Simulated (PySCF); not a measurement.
# NaCl (SMILES [Na][Cl]) at CCSDT/STO-6G

What is the energy change on altering one bond length of NaCl at CCSDT/STO-6G? The job is set up through a Python script.

The calculation is run with PySCF 2.14.0.

12 further runs of the same task are left out: 12 set aside as unsound or not needed.

**1. Starting point**

NaCl has 2 atoms, charge 0, and is taken as a singlet. SMILES: `[Na][Cl]`. The shape is that of a PBE0-D4/def2-TZVP optimisation.

Bond lengths: Na1–Cl2 2.358 Å.

**2. The energy at CCSDT/STO-6G**

Input file calc.py:

```python
from pyscf import gto, cc

mol = gto.Mole()
mol.atom = '''
Na    -1.870073     0.574666    -0.976988
Cl     1.925820    -0.688238     0.984547
'''
mol.max_memory = 1860
mol.charge = 0
mol.basis = 'sto-6g'
mol.unit = 'bohr'
mol.verbose = 3
mol.spin = 0
mol.build()

calc0 = mol.RHF()
calc0.conv_tol = 1e-10
calc0.kernel()
if not calc0.converged:
    calc0 = calc0.newton().run(calc0.mo_coeff, calc0.mo_occ)

mycc = cc.CCSDT(calc0, frozen=6)
mycc.kernel()
e_tot = mycc.e_tot
print('E = %.10f Eh' % e_tot)
```

On the command line:

```sh
OMP_NUM_THREADS=1 python calc.py
```

The log of the run:

```text
converged SCF energy = -619.308073386769
_make_eris_incore_RCCSDT

WARN: A large `blksize` is being used, which may cause large memory consumption
      for storing contraction intermediates. If memory is sufficient, consider using
      `pyscf.cc.rccsdt_highm.RCCSDT` instead.

RCCSDT converged
E(RCCSDT) = -619.3528750559933   E_corr = -0.04480166922422147
E_corr(same-spin) = -0.011679761173876
E_corr(oppo-spin) = -0.0331219080503455
E = -619.3528750560 Eh
```

It took 1.2 s on 1 thread of Arm Neoverse V1, shared host; peak memory 0.12 GiB.

**3. The distorted shape, same level**

Input file run.py:

```python
from pyscf import gto, scf, cc

system = gto.M(
    atom='''
Na    -2.629269     0.827252    -1.369305
Cl     1.925820    -0.688238     0.984547
''',
    max_memory=1860,
    unit='bohr',
    verbose=3,
    basis='sto-6g',
)

mf = scf.RHF(system)
mf.conv_tol = 1e-10
mf.kernel()
if not mf.converged:
    mf = mf.newton().run(mf.mo_coeff, mf.mo_occ)

mycc = cc.CCSDT(mf, frozen=6)
mycc.kernel()
energy = mycc.e_tot
print('E = %.10f Eh' % energy)
```

On the command line:

```sh
OMP_NUM_THREADS=1 python run.py
```

The log of the run:

```text
converged SCF energy = -619.263392618906
_make_eris_incore_RCCSDT

WARN: A large `blksize` is being used, which may cause large memory consumption
      for storing contraction intermediates. If memory is sufficient, consider using
      `pyscf.cc.rccsdt_highm.RCCSDT` instead.

RCCSDT converged
E(RCCSDT) = -619.305965130828   E_corr = -0.04257251192241432
E_corr(same-spin) = -0.0111711901244502
E_corr(oppo-spin) = -0.0314013217979641
E = -619.3059651308 Eh
```

Wall time 1.1 s (1 thread of Arm Neoverse V1, shared host); peak memory 0.1 GiB.

**4. Results**

Level: CCSDT/STO-6G, 6 core orbitals frozen.

| quantity | value |
| --- | --- |
| first shape: total energy | -619.35288 Eh |
| first shape: dipole moment (Hartree–Fock density) | 9.87 D |
| first shape: HOMO energy (Hartree–Fock orbitals) | -5.50 eV |
| first shape: LUMO energy (Hartree–Fock orbitals) | 10.67 eV |
| first shape: HOMO–LUMO gap (Hartree–Fock orbitals) | 16.17 eV |
| first shape: correlation energy (6 core orbitals frozen) | -44.8 mEh |
| first shape: T1 diagnostic | 0.005 |
| distorted shape: total energy | -619.30597 Eh |
| distorted shape: dipole moment (Hartree–Fock density) | 12.52 D |
| distorted shape: HOMO energy (Hartree–Fock orbitals) | -4.21 eV |
| distorted shape: LUMO energy (Hartree–Fock orbitals) | 9.25 eV |
| distorted shape: HOMO–LUMO gap (Hartree–Fock orbitals) | 13.46 eV |
| distorted shape: correlation energy (6 core orbitals frozen) | -42.6 mEh |
| distorted shape: T1 diagnostic | 0.005 |
| energy change with the Na1–Cl2 bond stretched from 2.358 to 2.829 Å | 1.276 eV |

**Reading.** With the Na1–Cl2 bond stretched from 2.358 to 2.829 Å the energy rises by 1.28 eV (29 kcal/mol). The first shape isn't relaxed at this level, so the change isn't measured from a minimum. The minimal basis adds a large error of its own.
